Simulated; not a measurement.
# H4PSi: the cost of one run

All numbers are computed with an electronic-structure code through its Python package. Level of theory: PBE/cc-pVDZ.

## (1) The structure

Bond lengths: Si1–P2 2.223 Å, Si1–H3 1.483 Å, Si1–H4 1.484 Å, P2–H5 1.414 Å, P2–H6 1.414 Å. Angles: Si1–P2–H5 97.4°, Si1–P2–H6 97.2°, H5–P2–H6 94.8°, P2–Si1–H3 107.8°, P2–Si1–H4 107.1°, H3–Si1–H4 108.5°.

h4psi.xyz, read by the script:

```xyz
6

Si   -1.05180   -0.16400    0.40220
P     1.13080    0.20430    0.60410
H    -1.72720    1.15420    0.31940
H    -1.25600   -0.87970   -0.88130
H     1.56950   -1.08710    0.23050
H     1.33470    0.77240   -0.67490
```

## (2) Script

File ts_h4psi.py:

```python
"""Saddle point for pyramidal inversion in H4PSi(-)."""

import itertools

import dft as az
from ase.data import atomic_numbers, covalent_radii
import numpy as np


def main() -> None:
    h4psi = az.Crystal.molecule_from_extxyz("h4psi.xyz")

    model = (
        h4psi.calculation()
        .basis(gaussian="cc-pVDZ")
        .functional("PBE")
        .charge(-1)
    )
    symbols = [site.symbol for site in h4psi.cartesian_sites]
    start = np.array([site.position_ang for site in h4psi.cartesian_sites], dtype=float)
    rep = model.relax(force_tolerance=0.005).run(threads=1, backend="cpu").report
    end = np.array(rep["positions_ang"])

    # start with the apex atom pushed most of the way into the plane of its neighbours
    a, b, d = end[[1, 2, 3]]
    normal = np.cross(b - a, d - a)
    normal /= np.linalg.norm(normal)
    flat = end.copy()
    flat[0] -= 0.8 * ((end[0] - a) @ normal) * normal
    guess = np.zeros_like(flat)
    guess[0] = normal
    near = az.Crystal.molecule()
    for symbol, place in zip(symbols, flat):
        near = near.atom(symbol, place.tolist())
    search = near.calculation()
    search = search.basis(gaussian="cc-pVDZ").functional("PBE")
    search = search.charge(-1).saddle(mode_guess=guess.tolist(), force_tolerance=0.01, max_steps=40)
    steps = []
    top = search.session().plan().execute(on_event=lambda e: steps.append(e["data"]) if e["event"] == "saddle_step" else None).report
    for s in steps:
        print(f"step {s['step']:2d}  E = {s['lagrangian_ev']:.5f} eV  force {s['allowed_force_max_ev_ang']:.4f} eV/A  curvature {s['curvature_ev_ang2']:.3f} eV/A^2")
    print(f"minimum {rep['free_energy_ev']:.5f} eV, saddle {top['free_energy_ev']:.5f} eV")
    print(f"electronic barrier {23.060548 * (top['free_energy_ev'] - rep['free_energy_ev']):.2f} kcal/mol")
    saddle = np.array(top["positions_ang"])
    # pairs closer than 1.2 times the sum of covalent radii, before or after
    radius = [covalent_radii[atomic_numbers[s]] for s in symbols]
    span = lambda where, i, j: np.linalg.norm(where[i] - where[j])
    bonded = [(i, j) for i, j in itertools.combinations(range(len(symbols)), 2) if min(span(end, i, j), span(saddle, i, j)) < 1.2 * (radius[i] + radius[j])]
    print("pair        before    after (A)")
    for i, j in bonded:
        print(f"{symbols[i]}{i}-{symbols[j]}{j}".ljust(10), f"{span(end, i, j):8.4f} {span(saddle, i, j):8.4f}")


if __name__ == "__main__":
    main()
```

## (3) The input behind the calls

The engine receives this input (first run):

```yaml
crystal:
  periodic: [false, false, false]
  atoms:
    - { symbol: Si, position_ang: [-1.0518, -0.164, 0.4022] }
    - { symbol: P, position_ang: [1.1308, 0.2043, 0.6041] }
    - { symbol: H, position_ang: [-1.7272, 1.1542, 0.3194] }
    - { symbol: H, position_ang: [-1.256, -0.8797, -0.8813] }
    - { symbol: H, position_ang: [1.5695, -1.0871, 0.2305] }
    - { symbol: H, position_ang: [1.3347, 0.7724, -0.6749] }
basis:
  gaussian:
    orbitals: cc-pVDZ
hamiltonian:
  xc: pbe
total_charge: -1.0
relax:
  f_tol: 0.005
```

## (4) Launch

On the command line:

```
> python ts_h4psi.py
```

Q: Estimate wall time and peak memory on 1 thread of Arm Neoverse V2, shared host.

About 52 s, with a peak of 0.18 GiB.
